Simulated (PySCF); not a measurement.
Two species compared at the same levels of theory.

First species: C5H11N.
Atom-mapped SMILES: `[CH3:1]/[CH:2]=[CH:3]/[CH2:4][NH:5][CH3:6]` (hydrogens: H7, H8, H9 on C1; H10 on C2; H11 on C3; H12, H13 on C4; H14 on N5; H15, H16, H17 on C6)

Geometry (GFN2-xTB, Å), atoms numbered from 1 in this order:
```
atom  x, y, z in Å
C1     2.7934    0.0079    0.6385
C2     1.5802   -0.5718   -0.0092
C3     0.4872    0.1067   -0.3157
C4    -0.7375   -0.5020   -0.9398
N5    -1.9089   -0.5392   -0.0737
C6    -2.4721    0.7571    0.2444
H7     3.6557   -0.0915   -0.0207
H8     3.0212   -0.5274    1.5602
H9     2.6495    1.0605    0.8696
H10    1.6397   -1.6281   -0.2428
H11    0.4261    1.1631   -0.0870
H12   -0.5248   -1.5335   -1.2356
H13   -1.0180    0.0628   -1.8353
H14   -1.6764   -1.0329    0.7835
H15   -2.7130    1.2688   -0.6878
H16   -3.3950    0.6036    0.8029
H17   -1.8143    1.4079    0.8376
```

Second species: 1,2-dichloro-2-methylpropane, C4H8Cl2.
Structure used (GFN2-xTB), in Å, numbered top down from 1:
```xyz
14
C4H8Cl2 angstrom
C     -1.1722   -0.8432   -0.2442
C     -0.0418   -0.0299    0.3651
C      1.3233   -0.6235    0.0579
Cl    -0.2591   -0.0369    2.1630
C     -0.1242    1.4422   -0.0229
Cl     0.0700    1.6544   -1.7809
H     -1.1242   -1.8733    0.0990
H     -2.1381   -0.4284    0.0347
H     -1.0855   -0.8294   -1.3282
H      2.1088   -0.0551    0.5508
H      1.4955   -0.5998   -1.0158
H      1.3729   -1.6542    0.3995
H     -1.0951    1.8609    0.2428
H      0.6691    2.0157    0.4569
```

Levels: PBE0/def2-SVPD for dipole moment, HOMO energy, LUMO energy, HOMO–LUMO gap, static isotropic polarisability and electronic spatial extent ⟨r²⟩ about the centre of nuclear charge; TDDFT PBE0/def2-SVPD for lowest singlet excitation; TDA PBE0/def2-SVPD for lowest triplet excitation (Tamm–Dancoff); GFN2-xTB for rotational constant A and rotational constant C. Geometries: GFN2-xTB. Each structure is a single optimised conformer of the isolated species, non-relativistic unless stated; the electronic structure was computed with PySCF and density fitting.

Dipoles, sizes and rotational constants follow the conformer. The torsions of the flexible species, by atom-mapped SMILES:
- `[CH3:1]/[CH:2]=[CH:3]/[CH2:4][NH:5][CH3:6]`: C2–C3–C4–N5 112°, C3–C4–N5–C6 68°
- `[CH3:1][C:2]([CH3:3])([Cl:4])[CH2:5][Cl:6]`: C1–C2–C5–Cl6 -64°

(1) Which has the higher T1 energy?

(2) Which has the higher rotational constant A?

(3) Which has the higher S1 energy?

(4) Which of the two has the higher static isotropic polarisability, and by how much?

(5) Which of the two has the higher rotational constant C, and by how much?

(6) Which has the higher HOMO energy?

(7) Which has the higher dipole moment?

(8) Which of the two has the higher ⟨r²⟩, and by how much?

Results:

(1) The second: 6.40 eV against 4.35 eV, a difference of 2.05 eV.

(2) The first: 9.392 GHz against 4.029 GHz, a difference of 5.363 GHz.

(3) The second: 7.05 eV against 5.45 eV, a difference of 1.60 eV.

(4) The second: 77.4 au against 73.1 au, a difference of 4.3 au.

(5) The first: 1.409 GHz against 1.245 GHz, a difference of 0.164 GHz.

(6) The first: -6.23 eV against -8.54 eV, a difference of 2.31 eV.

(7) The first: 1.20 D against 0.67 D, a difference of 0.53 D.

(8) The second: 995 bohr² against 902 bohr², a difference of 93 bohr².

On the first: No computed singlet falls in the visible range (750 to 380 nm, 1.65 to 3.26 eV); S1 lies 2.19 eV above its blue end.

On the second: The principal polarisabilities are 69.6, 70.9 and 91.6 au; their mean is the isotropic value.

Of two timed runs behind this (TDDFT PBE0/def2-SVPD; inputs of 14 to 17 atoms), the shorter needed 29 s of wall time and the longer 43 s, on one thread of Arm Neoverse V1. The hosts were shared with other jobs.
